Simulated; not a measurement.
Start from `FC1CC1` and change one atom or group to get `FC1(F)CC1`.

PBE0-D4/def2-TZVP geometries, multiplicity 1.

```
                                      property  `FC1CC1`
         HOMO–LUMO gap (B3LYP/def2-TZVPP) / eV      9.21
zero-point energy (PBE0-D4/def2-TZVP) / kJ/mol     193.9
size of the dipole moment (PBE/def2-TZVPP) / D      1.59
           LUMO energy (B3LYP/def2-TZVPP) / eV      1.23
            HOMO energy (PBE0/def2-TZVPP) / eV     -8.21
           HOMO energy (B3LYP/def2-TZVPP) / eV     -7.98
```

Problem. Give the same properties after the change, and the shifts. (Best estimate.)

Solution. Computed: 
```
                                      property  `FC1(F)CC1`  shift
         HOMO–LUMO gap (B3LYP/def2-TZVPP) / eV         9.40   0.19
zero-point energy (PBE0-D4/def2-TZVP) / kJ/mol        173.0  -20.9
size of the dipole moment (PBE/def2-TZVPP) / D         2.05   0.46
           LUMO energy (B3LYP/def2-TZVPP) / eV         1.27   0.04
            HOMO energy (PBE0/def2-TZVPP) / eV        -8.34  -0.13
           HOMO energy (B3LYP/def2-TZVPP) / eV        -8.13  -0.15
```

With PBE0 the HOMO falls by 0.13 eV and the LUMO rises by 0.07 eV, so the gap widens by about 0.20 eV. PBE moves the HOMO by -0.07 eV and ωB97M-V by -0.13 eV. Dipoles are sizes alone; their direction can turn.

B3LYP here is the variant with VWN-RPA as its local correlation; programs differ in this.

Positive LUMOs are unbound, so they and the gaps depend on the basis.

Wall times of runs on species here (9 atoms): PBE0-D4/def2-TZVPP single point (2 runs), 2.6 to 3.1 s each; B97M-V/def2-TZVPP single point (2 runs), 10 to 11 s each; wB97M-V/def2-TZVPP single point (2 runs), 10 to 12 s each; PBE0-D4/def2-TZVP relaxation (2 runs), 18 s each; PBE0-D4/def2-TZVP vibrational analysis (2 runs), 61 s to 2.3 min each. They ran on 2 threads (processor not recorded). The program was a development build.
